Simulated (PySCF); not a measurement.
**From computed data to an observable: dipole moment from atomic charges**

CH2, SMILES [CH2] (connectivity only; charge and spin as stated), neutral, multiplicity 1 (the closed-shell singlet, an excited state: the ground state of CH2 is a triplet). Atoms are numbered in the order given.

```xyz
3

C      0.0000     0.0000     0.1748
H      0.0000    -0.8622    -0.5245
H      0.0000     0.8622    -0.5245
```

Geometry: B3LYP-D3(BJ)/def2-TZVPD. The isomer is the one that the SMILES or the coordinates give; other isomers of the formula were not compared.

Charges (e) from r2SCAN/def2-TZVPD (PySCF):

```
atom     IAO  ESP fit
----  ------  -------
C1    -0.298   -0.447
H2     0.149    0.224
H3     0.149    0.224
```

The dipole moment of the full density is 1.78 D.

**Question.** What dipole moment does each set of point charges give, and which comes closer to that of the density?

**Answer.** 
μ = Σ q r, and 1 e Å = 4.8032 D.
IAO: Σ q r = (0.000, 0.000, -0.208) e Å, |μ| = 1.00 D.
ESP fit: Σ q r = (0.000, 0.000, -0.313) e Å, |μ| = 1.50 D.
ESP fit comes closer in size. Point charges leave out the atoms' own dipoles (lone pairs, polarised bonds); the fit to the potential absorbs only part of them here, and charges from a partition of the density aren't fitted to do so.
